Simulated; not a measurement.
Born–Oppenheimer molecular dynamics of H$_{5}$N$_{2}$ (7 atoms, charge 0, multiplicity 2). It starts at the highest image of a converged band. Of that band: The profile has 3 maxima (images 2, 5, 8) with wells between them (images 4, 6): this band takes more than one step, which may be the mechanism or a detour left from its start path. A vibrational analysis at the climbing image gives one clearly imaginary mode, 1228i cm⁻¹: a first-order saddle point.

The calculation used UKS BLYP-D4/def2-SVP.

* ensemble: NVE (velocity Verlet)
* time step: 0.5 fs
* steps asked: 200
* starting velocities drawn for: 300 K
* seed: 7643

First frame:

```xyz
7
Properties=species:S:1:pos:R:3
H 0.530 -0.290 0.029
N 0.437 0.027 -1.193
N 0.117 -0.330 1.222
H 0.266 1.051 -1.223
H -0.459 -0.375 -1.531
H -0.838 -0.737 1.193
H -0.052 0.654 1.504
```

What does the run give?

The run went to its last step.

```
steps done                                               : 200
time covered                                             : 100 fs
mean temperature over the second half                    : 170 K
spread of the potential energy over the second half      : 5.6 meV per atom
mean potential energy of the second half above the start : 12.0 meV per atom
```

The conserved energy stayed within 0.28 meV per atom of its start (net change 0.017 meV per atom), so the integration is sound. The temperature averaged 0.57 of the 300 K drawn at the start: a run that starts near a minimum puts about half its kinetic energy into the potential. A run of 0.1 ps of so small a system gives no equilibrium averages.

What happens to the structure?

The step under study would form H1–N3 and break H1–N2. These pairs go: H1–N3 1.26 → 2.54 Å, H1–N2 1.27 → 1.02 Å. In the last frame they stand as before the step (other bonds may differ from the relaxed reactants and products). It ends as H2N + H3N. Pairs count as bonded within 1.25 times the sum of covalent radii (0.12 Å more for H–H). The details hang on the random start.

How do temperature and energy run in time?


```csv
time (fs),T (K),potential energy less start (eV),conserved less start (meV/atom)
0.0,300,0.000,0.00
8.0,164,0.089,0.21
16.0,241,0.039,0.08
24.0,319,-0.012,0.08
32.0,329,-0.017,0.17
40.0,328,-0.018,-0.05
48.0,205,0.063,0.22
56.0,247,0.034,-0.06
64.0,160,0.092,0.18
72.0,151,0.097,0.08
80.0,174,0.081,0.02
88.0,71,0.150,0.21
96.0,263,0.023,-0.07
```

Time of the run: 5.1 min on 1 CPU thread of a shared host.
